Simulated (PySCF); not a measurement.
# H5Si: levels of theory, part 2 of 4

Aim: for H5Si, compare levels of theory; the runs are relaxation and vibrations and intensities.

PySCF 2.14.0; relaxation, HF, aug-cc-pvtz, and further levels as typed in the inputs.

### 3 Vibrations and intensities: vibrations and intensities, HF, aug-cc-pvtz

It takes the final geometry of step 2.

run.py reads:

```python
from pyscf import gto, scf
from pyscf.hessian import thermo
import numpy as np
mol = gto.M(atom="mol.xyz", basis="aug-cc-pvtz", charge=1, verbose=4)
mf = scf.RHF(mol).run(conv_tol=1e-9)
mol.verbose = 0; x = mol.atom_coords(); n = x.size; h = np.zeros((n, n + 3))
def point(d):  # for finite differences of the forces
    m = mol.set_geom_(x + d.reshape(-1, 3), unit="Bohr", inplace=False); s = scf.RHF(m)
    s.run(mf.make_rdm1(), conv_tol=1e-10); g = s.nuc_grad_method()
    return np.append(g.kernel(), s.dip_moment(unit="AU", verbose=0))
for k in range(n): d = np.zeros(n); d[k] = 0.01; h[k] = (point(d) - point(-d)) / 0.02
H = (h[:, :n] + h[:, :n].T) / 2
f = thermo.harmonic_analysis(mol, H.reshape(mol.natm, 3, mol.natm, 3).transpose(0, 2, 1, 3))
print("harmonic vibrations: frequency (1/cm), infrared intensity (km/mol)")
for w, q in zip(f["freq_wavenumber"], f["norm_mode"]): t = q.ravel() @ h[:, n:]; print(f"  {w.real - w.imag:9.2f} {974.88 * t @ t:9.2f}")
```

Run with:

```bash
$ python run.py
```

The log of the run:

```text
[INPUT] num. atoms = 6
[INPUT] num. electrons = 18
[INPUT] charge = 1
[INPUT] spin (= nelec alpha-beta = 2S) = 0
[INPUT] symmetry False subgroup None
[INPUT] Mole.unit = angstrom
[INPUT] Symbol           X                Y                Z      unit          X                Y                Z       unit  Magmom
[INPUT]  1 Si    -0.010753630000  -0.003042580000   0.006451610000 AA   -0.020321415545  -0.005749642912   0.012191775963 Bohr   0.0
[INPUT]  2 H      1.443282820000  -0.002543460000  -0.106963660000 AA    2.727409250090  -0.004806442809  -0.202132022681 Bohr   0.0
[INPUT]  3 H     -0.734652350000   1.254171280000  -0.130059770000 AA   -1.388291738268   2.370040232495  -0.245777345124 Bohr   0.0
[INPUT]  4 H     -0.732642730000  -1.262793100000  -0.117169000000 AA   -1.384494106854  -2.386333110991  -0.221417320289 Bohr   0.0
[INPUT]  5 H      0.389720680000   0.015885290000   1.919824110000 AA    0.736465350279   0.030018847509   3.627941775237 Bohr   0.0
[INPUT]  6 H     -0.370745730000  -0.006048360000   1.931993800000 AA   -0.700607891552  -0.011429743903   3.650939156358 Bohr   0.0

nuclear repulsion = 25.4054441487727
number of shells = 58
number of NR pGTOs = 200
number of NR cGTOs = 165
basis = aug-cc-pvtz
ecp = {}

******** <class 'pyscf.scf.hf.RHF'> ********
method = RHF
initial guess = minao
damping factor = 0
level_shift factor = 0
DIIS = <class 'pyscf.scf.diis.CDIIS'>
diis_start_cycle = 1
diis_space = 8
diis_damp = 0
SCF conv_tol = 1e-09
SCF conv_tol_grad = None
SCF max_cycles = 50
direct_scf = True
direct_scf_tol = 1e-13
Set gradient conv threshold to 3.16228e-05
Initial guess from minao.
init E= -291.318751227034
  HOMO = -0.422373901010265  LUMO = -0.00615685264623611  gap/eV = 11.32584
cycle= 1 E= -291.460230014021  delta_E= -0.141  |g|= 0.32  |ddm|= 1.61
  HOMO = -0.791396638712598  LUMO = -0.215416833713754  gap/eV = 15.67321
cycle= 2 E= -291.510179504919  delta_E= -0.0499  |g|= 0.0729  |ddm|= 0.608
  HOMO = -0.756679346194023  LUMO = -0.169379060314077  gap/eV = 15.98125
cycle= 3 E= -291.512464409856  delta_E= -0.00228  |g|= 0.0199  |ddm|= 0.245
  HOMO = -0.756710934739893  LUMO = -0.167232190634937  gap/eV = 16.04053
cycle= 4 E= -291.512653398626  delta_E= -0.000189  |g|= 0.00329  |ddm|= 0.0869
  HOMO = -0.757530859592571  LUMO = -0.167823683504494  gap/eV = 16.04675
cycle= 5 E= -291.512660577358  delta_E= -7.18e-06  |g|= 0.00051  |ddm|= 0.0186
  HOMO = -0.757589073912118  LUMO = -0.167886381238787  gap/eV = 16.04663
cycle= 6 E= -291.512660782792  delta_E= -2.05e-07  |g|= 9.63e-05  |ddm|= 0.00311
  HOMO = -0.757599251012672  LUMO = -0.167891542776924  gap/eV = 16.04676
cycle= 7 E= -291.512660790975  delta_E= -8.18e-09  |g|= 1.01e-05  |ddm|= 0.000363
  HOMO = -0.757598696386157  LUMO = -0.16789257734483  gap/eV = 16.04672
cycle= 8 E= -291.512660791055  delta_E= -7.98e-11  |g|= 1.16e-06  |ddm|= 4.64e-05
  HOMO = -0.757598431593577  LUMO = -0.167892276305478  gap/eV = 16.04672
Extra cycle  E= -291.512660791055  delta_E= -4.55e-13  |g|= 4.24e-07  |ddm|= 3.89e-06
converged SCF energy = -291.512660791055
harmonic vibrations: frequency (1/cm), infrared intensity (km/mol)
      43.47      0.16
     632.11     56.83
     653.36      0.29
     663.43     48.26
     944.32    128.32
     992.61     72.82
     993.35     79.40
    1088.88     18.34
    2405.43      0.04
    2459.52      2.93
    2465.33      3.79
    4211.47    199.31
```

Run time: 12 min. Hardware: 1 thread of Intel Xeon at 2.30GHz, shared host.

Harmonic frequencies from the force constants, with isotope-averaged masses (PySCF's default) and rigid motions projected out (i: imaginary):

| mode | cm⁻¹ | IR (km/mol) |
| --- | --- | --- |
| 1 | 43 | 0.2 |
| 2 | 632 | 56.8 |
| 3 | 653 | 0.3 |
| 4 | 663 | 48.3 |
| 5 | 944 | 128.3 |
| 6 | 993 | 72.8 |
| 7 | 993 | 79.4 |
| 8 | 1089 | 18.3 |
| 9 | 2405 | 0.0 |
| 10 | 2460 | 2.9 |
| 11 | 2465 | 3.8 |
| 12 | 4211 | 199.3 |

(Part 2 of 4 ends here.)
